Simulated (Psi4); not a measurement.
# One shape, several levels: doublet [C2Cl2O2]+

Wanted: a comparison of 5 runs (U-r2SCAN/cc-pVDZ, U-revPBE/cc-pVDZ, UBLYP/cc-pVDZ, UPBE0/cc-pVDZ, UTPSS/cc-pVDZ) of doublet [C2Cl2O2]+. 

The results are computed with Psi4 1.11.

1 further run of the same task is left out (it didn't finish). Runs told in other sessions of the task aren't counted.

### 1 Starting point

The species is [C2Cl2O2]+ (6 atoms), meant as a doublet with charge +1. SMILES of the parent species: `O=C(Cl)C(=O)Cl`. The coordinates come from a PBE0-D4/def2-TZVP relaxation. This is one conformer, not always the lowest. That shape belongs to the parent species and isn't relaxed for this state.

Bond lengths: O1–C2 1.178 Å, C2–Cl3 1.739 Å, C2–C4 1.549 Å, C4–O5 1.178 Å, C4–Cl6 1.739 Å. Angles: O1–C2–Cl3 124.1°, O1–C2–C4 124.2°, Cl3–C2–C4 111.7°, C2–C4–O5 124.2°, C2–C4–Cl6 111.7°, O5–C4–Cl6 124.1°.

### 2 Energy and gradient at U-r2SCAN/cc-pVDZ (run 1)

Input file calc.inp:

```
memory 2200 mb

molecule {
  1 2
  O     -0.667520     0.058180    -1.601430
  C     -0.366670    -0.394680    -0.556790
  Cl    -0.691810    -2.033160    -0.075020
  C      0.367830     0.394310     0.556280
  O      0.677270    -0.061320     1.597200
  Cl     0.680910     2.036670     0.079750
  symmetry c1
  no_reorient
  no_com
}

set {
  reference uks
  puream true
  e_convergence 1e-09
  d_convergence 1e-08
  scf_type pk
  dft_radial_points 99
  dft_spherical_points 590
  maxiter 100
}

gradient('r2scan/cc-pVDZ')
print_variables()
```

Launch:

```console
$ psi4 -i calc.inp -o calc.out -n 1
```

calc.out:

```text
[...]
  Running in c1 symmetry.
[...]
  Nuclear repulsion =  328.320572492438885
[...]
  Multiplicity = 2
[...]
  Nalpha       = 31
  Nbeta        = 30
[...]
    Number of basis functions: 92
[...]
   @UKS iter   1: -1146.24664436349008    5.12563e-01   7.97836e-03 DIIS/ADIIS
[...]
   @UKS iter  18: -1146.51568262326941   -9.09495e-13   4.95017e-09 DIIS
[...]
   @S^2 Observed:                7.568174820E-01
[...]
  @UKS Final Energy: -1146.51568262326941
   => Energetics <=
    Nuclear Repulsion Energy =            328.3205724924388846
    One-Electron Energy =               -2217.0432935054136578
    Two-Electron Energy =                 826.1102188500723287
    DFT Exchange-Correlation Energy =     -83.9031804603671247
    Empirical Dispersion Energy =           0.0000000000000000
    VV10 Nonlocal Energy =                  0.0000000000000000
    Total Energy =                      -1146.5156826232694129
  UHF NO Occupations:
  HONO-2 :   29  A 1.9993074
  HONO-1 :   30  A 1.9986925
[...]
  -Total Gradient:
     Atom            X                  Y                   Z
    ------   -----------------  -----------------  -----------------
       1        0.003945072771    -0.011391363472     0.017641386967
       2        0.002355576167     0.036811775764    -0.022110381598
       3       -0.001593387871    -0.012331336084     0.005651742066
       4       -0.002180105120    -0.036870701114     0.022034218758
       5       -0.003993069556     0.011406640208    -0.017621065121
       6        0.001465743685     0.012375018244    -0.005595826217
[...]
```

Run time: 4.4 min. Hardware: 1 thread of Intel Xeon Platinum 8259CL at 2.50GHz (Skylake/Cascade Lake), shared host; peak memory 1.4 GiB.

### 3 A single-point energy at U-revPBE/cc-pVDZ (run 2)

Input file job.py:

```python
import psi4

psi4.set_memory('2200 MB')
psi4.set_num_threads(1)
psi4.set_output_file('psi4.out', False)

molecule = psi4.geometry("""
1 2
O     -1.26142998     0.10994427    -3.02626411
C     -0.69290588    -0.74583711    -1.05218061
Cl    -1.30733143    -3.84211557    -0.14176725
C      0.69509796     0.74513791     1.05121685
O      1.27985481    -0.11587801     3.01827057
Cl     1.28673342     3.84874851     0.15070566
units au
symmetry c1
no_reorient
no_com
""")

psi4.set_options({
    'basis': 'cc-pVDZ',
    'reference': 'uks',
    'puream': True,
    'e_convergence': 1e-09,
    'd_convergence': 1e-08,
    'scf_type': 'pk',
    'dft_radial_points': 99,
    'dft_spherical_points': 590,
    'maxiter': 100,
})

energy_value = psi4.energy('revpbe')
print('E =', round(energy_value, 9))
for k, v in sorted(psi4.core.scalar_variables().items()):
    print(f'{k:45s} {v:18.10f}')
```

Launch:

```console
$ python job.py
```

psi4.out:

```text
[...]
  Running in c1 symmetry.
[...]
  Nuclear repulsion =  328.320572333126961
[...]
  Multiplicity = 2
[...]
  Nalpha       = 31
  Nbeta        = 30
[...]
    Number of basis functions: 92
[...]
   @UKS iter   1: -1146.18143392688557    5.67990e-01   8.34888e-03 ADIIS/DIIS
[...]
   @UKS iter  17: -1146.47432960385891   -6.82121e-13   9.71483e-09 DIIS
[...]
   @S^2 Observed:                7.533082143E-01
[...]
  @UKS Final Energy: -1146.47432960385891
   => Energetics <=
    Nuclear Repulsion Energy =            328.3205723331269610
    One-Electron Energy =               -2217.3637221725202835
    Two-Electron Energy =                 826.4372893725615086
    DFT Exchange-Correlation Energy =     -83.8684691370272191
    Empirical Dispersion Energy =           0.0000000000000000
    VV10 Nonlocal Energy =                  0.0000000000000000
    Total Energy =                      -1146.4743296038589051
  UHF NO Occupations:
  HONO-2 :   29  A 1.9996424
  HONO-1 :   30  A 1.9994132
[...]
 Multipole Moments:
 ------------------------------------------------------------------------------------
     Multipole            Electronic (a.u.)      Nuclear  (a.u.)        Total (a.u.)
 ------------------------------------------------------------------------------------
 L = 1.  Multiply by 2.5417464519 to convert [e a0] to [Debye]
 Dipole X            :          0.1849186           -0.1896151           -0.0046965
 Dipole Y            :         -0.0595885            0.0610949            0.0015063
 Dipole Z            :         -0.0801870            0.0822221            0.0020351
 Magnitude           :                                                    0.0053355
[...]
```

On the terminal:

```text
E = -1146.474329604
CURRENT ENERGY                                  -1146.4743296039
CURRENT REFERENCE ENERGY                        -1146.4743296039
DD SOLVATION ENERGY                                 0.0000000000
DFT FUNCTIONAL TOTAL ENERGY                     -1146.4743296039
DFT TOTAL ENERGY                                -1146.4743296039
DFT VV10 ENERGY                                     0.0000000000
DFT XC ENERGY                                     -83.8684691370
GRID ELECTRONS ALPHA                               30.9999998610
GRID ELECTRONS BETA                                29.9999998490
GRID ELECTRONS TOTAL                               60.9999997100
NUCLEAR REPULSION ENERGY                          328.3205723331
ONE-ELECTRON ENERGY                             -2217.3637221725
PCM POLARIZATION ENERGY                             0.0000000000
PE ENERGY                                           0.0000000000
SCF ITERATION ENERGY                            -1146.4743296039
SCF ITERATIONS                                     17.0000000000
SCF TOTAL ENERGY                                -1146.4743296039
TWO-ELECTRON ENERGY                               826.4372893726
XC GRID RADIAL POINTS                              99.0000000000
XC GRID SPHERICAL POINTS                          590.0000000000
XC GRID TOTAL POINTS                           321958.0000000000
```

Wall time 71 s (1 thread of Intel Xeon Platinum 8259CL at 2.50GHz (Skylake/Cascade Lake), shared host); peak memory 1.2 GiB.

Runs 3 to 4 aren't shown in full; the table further down has their settings and results.

### 4 A single-point energy at UTPSS/cc-pVDZ (run 5)

Input file run.py:

```python
import psi4

psi4.set_memory('2200 MB')
psi4.set_num_threads(1)
psi4.core.set_output_file('run.log', False)

geom = psi4.geometry("""
1 2
O     -1.26142998     0.10994427    -3.02626411
C     -0.69290588    -0.74583711    -1.05218061
Cl    -1.30733143    -3.84211557    -0.14176725
C      0.69509796     0.74513791     1.05121685
O      1.27985481    -0.11587801     3.01827057
Cl     1.28673342     3.84874851     0.15070566
units bohr
symmetry c1
no_reorient
no_com
""")

options = {'basis': 'cc-pVDZ', 'reference': 'uks', 'puream': True, 'e_convergence': 1e-09, 'd_convergence': 1e-08, 'scf_type': 'pk', 'dft_radial_points': 99, 'dft_spherical_points': 590, 'maxiter': 100}
psi4.set_options(options)

e = psi4.energy('tpss')
print(f'total energy {e:.8f} hartree = {e * 27.211386:.5f} eV')
for k, v in sorted(psi4.core.scalar_variables().items()):
    print(f'{k:45s} {v:18.10f}')
```

Launch:

```console
$ python run.py
```

run.log:

```text
[...]
  Running in c1 symmetry.
[...]
  Nuclear repulsion =  328.320572333126961
[...]
  Multiplicity = 2
[...]
  Nalpha       = 31
  Nbeta        = 30
[...]
    Number of basis functions: 92
[...]
   @UKS iter   1: -1146.47463462591600    5.50401e-01   8.37483e-03 ADIIS/DIIS
[...]
   @UKS iter  17: -1146.76708994327805    0.00000e+00   9.73541e-09 DIIS
[...]
   @S^2 Observed:                7.543138677E-01
[...]
  @UKS Final Energy: -1146.76708994327805
   => Energetics <=
    Nuclear Repulsion Energy =            328.3205723331269610
    One-Electron Energy =               -2217.3998570340891092
    Two-Electron Energy =                 826.4916070687270349
    DFT Exchange-Correlation Energy =     -84.1794123110429808
    Empirical Dispersion Energy =           0.0000000000000000
    VV10 Nonlocal Energy =                  0.0000000000000000
    Total Energy =                      -1146.7670899432780516
  UHF NO Occupations:
  HONO-2 :   29  A 1.9995064
  HONO-1 :   30  A 1.9991447
[...]
 Multipole Moments:
 ------------------------------------------------------------------------------------
     Multipole            Electronic (a.u.)      Nuclear  (a.u.)        Total (a.u.)
 ------------------------------------------------------------------------------------
 L = 1.  Multiply by 2.5417464519 to convert [e a0] to [Debye]
 Dipole X            :          0.1850286           -0.1896151           -0.0045864
 Dipole Y            :         -0.0596238            0.0610949            0.0014711
 Dipole Z            :         -0.0802346            0.0822221            0.0019875
 Magnitude           :                                                    0.0052105
[...]
```

Standard output:

```text
total energy -1146.76708994 hartree = -31205.12194 eV
CURRENT ENERGY                                  -1146.7670899433
CURRENT REFERENCE ENERGY                        -1146.7670899433
DD SOLVATION ENERGY                                 0.0000000000
DFT FUNCTIONAL TOTAL ENERGY                     -1146.7670899433
DFT TOTAL ENERGY                                -1146.7670899433
DFT VV10 ENERGY                                     0.0000000000
DFT XC ENERGY                                     -84.1794123110
GRID ELECTRONS ALPHA                               30.9999998614
GRID ELECTRONS BETA                                29.9999998486
GRID ELECTRONS TOTAL                               60.9999997100
NUCLEAR REPULSION ENERGY                          328.3205723331
ONE-ELECTRON ENERGY                             -2217.3998570341
PCM POLARIZATION ENERGY                             0.0000000000
PE ENERGY                                           0.0000000000
SCF ITERATION ENERGY                            -1146.7670899433
SCF ITERATIONS                                     17.0000000000
SCF TOTAL ENERGY                                -1146.7670899433
TWO-ELECTRON ENERGY                               826.4916070687
XC GRID RADIAL POINTS                              99.0000000000
XC GRID SPHERICAL POINTS                          590.0000000000
XC GRID TOTAL POINTS                           321958.0000000000
```

Wall time 2.9 min (1 thread of Intel Xeon Platinum 8259CL at 2.50GHz (Skylake/Cascade Lake), shared host); peak memory 1.4 GiB.

### 5 Overview of the runs

| run | level | task | energy (Eh) | HOMO energy (eV) | LUMO energy (eV) | ⟨S²⟩ | wall time |
| --- | --- | --- | --- | --- | --- | --- | --- |
| 1 | U-r2SCAN/cc-pVDZ | gradient | -1146.515683 | -14.71 | -13.79 | 0.757 | 4.4 min |
| 2 | U-revPBE/cc-pVDZ | energy | -1146.474330 | -14.26 | -13.52 | 0.753 | 71 s |
| 3 | UBLYP/cc-pVDZ | energy | -1146.658217 | -14.12 | -13.39 | 0.753 | 64 s |
| 4 | UPBE0/cc-pVDZ | gradient | -1146.127637 | -15.76 | -13.17 | 0.761 | 2.2 min |
| 5 | UTPSS/cc-pVDZ | energy | -1146.767090 | -14.42 | -13.58 | 0.754 | 2.9 min |

### 6 Results

| quantity | value |
| --- | --- |
| run 5: total energy | -1146.76709 Eh |
| run 5: HOMO energy (highest over α and β) | -14.42 eV |
| run 5: LUMO energy (lowest over α and β) | -13.58 eV |
| run 5: ⟨S²⟩ | 0.754 |

Totals of different functionals can't be ranked against each other. All runs together took 12 min, the longest 4.4 min.
